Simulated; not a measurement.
The inner images of a band of C2H4FNO (9 atoms, charge 0, multiplicity 1) are given out of order.

The calculation used RKS PBE/cc-pVDZ.

Image 0:

```xyz
9
Properties=species:S:1:pos:R:3
O -0.171 0.350 1.964
C -0.525 0.074 0.630
N 0.602 0.335 -0.264
C 0.731 -0.311 -1.338
F -0.132 -1.280 -1.777
H 0.256 1.231 1.947
H -1.376 0.707 0.268
H -0.856 -0.986 0.605
H 1.560 -0.167 -2.052
```

Image 8:

```xyz
9
Properties=species:S:1:pos:R:3
O 0.115 0.243 1.567
C -0.843 -0.107 0.595
N -0.376 -0.580 -0.701
C 0.729 -0.268 -1.208
F 1.682 0.572 -0.643
H 0.700 0.914 1.162
H -1.562 0.721 0.362
H -1.440 -0.927 1.043
H 1.082 -0.615 -2.194
```

Question: Put them in order from the first end to the last, with their energies above the first end.
A.
```xyz
9
Properties=species:S:1:pos:R:3
O 0.056 0.478 1.614
C -0.689 -0.257 0.669
N 0.149 -0.971 -0.323
C 0.743 -0.288 -1.195
F 0.669 1.091 -1.295
H 0.434 1.243 1.134
H -1.430 0.376 0.121
H -1.239 -1.025 1.244
H 1.395 -0.696 -1.986
```
B.
```xyz
9
Properties=species:S:1:pos:R:3
O -0.219 0.651 1.859
C -0.456 -0.166 0.735
N 0.772 -0.341 -0.045
C 0.739 -0.285 -1.304
F -0.386 -0.101 -2.069
H 0.042 1.526 1.509
H -1.300 0.210 0.107
H -0.737 -1.161 1.138
H 1.632 -0.380 -1.947
```
C.
```xyz
9
Properties=species:S:1:pos:R:3
O -0.244 0.565 1.939
C -0.450 -0.076 0.703
N 0.781 -0.111 -0.085
C 0.733 -0.304 -1.328
F -0.415 -0.525 -2.046
H 0.093 1.459 1.727
H -1.281 0.385 0.113
H -0.748 -1.119 0.947
H 1.618 -0.320 -1.988
```
D.
```xyz
9
Properties=species:S:1:pos:R:3
O -0.192 0.719 1.742
C -0.468 -0.257 0.759
N 0.735 -0.538 -0.040
C 0.750 -0.250 -1.268
F -0.288 0.301 -1.982
H -0.023 1.553 1.258
H -1.342 0.019 0.123
H -0.709 -1.185 1.316
H 1.624 -0.409 -1.925
```
E.
```xyz
9
Properties=species:S:1:pos:R:3
O -0.071 0.647 1.663
C -0.562 -0.291 0.731
N 0.519 -0.828 -0.125
C 0.754 -0.263 -1.226
F 0.082 0.835 -1.720
H 0.165 1.448 1.154
H -1.392 0.122 0.109
H -0.949 -1.138 1.329
H 1.543 -0.578 -1.932
```
F.
```xyz
9
Properties=species:S:1:pos:R:3
O 0.124 0.313 1.575
C -0.788 -0.183 0.623
N -0.200 -0.843 -0.556
C 0.723 -0.283 -1.196
F 1.259 0.963 -0.890
H 0.632 1.023 1.132
H -1.484 0.600 0.230
H -1.398 -0.939 1.152
H 1.221 -0.696 -2.089
```
G.
```xyz
9
Properties=species:S:1:pos:R:3
O -0.231 0.465 1.975
C -0.470 0.003 0.668
N 0.726 0.131 -0.161
C 0.730 -0.308 -1.341
F -0.329 -0.940 -1.939
H 0.160 1.356 1.876
H -1.312 0.546 0.166
H -0.774 -1.061 0.766
H 1.590 -0.237 -2.029
```

Answer: G (+0.2 kcal/mol), C (+0.6 kcal/mol), B (+1.2 kcal/mol), D (+2.3 kcal/mol), E (+2.9 kcal/mol), A (+2.1 kcal/mol), F (+0.5 kcal/mol).

Time of the run: 5.8 min on 1 thread of Arm Neoverse V1, with other jobs on the host, peak memory 0.12 GiB.
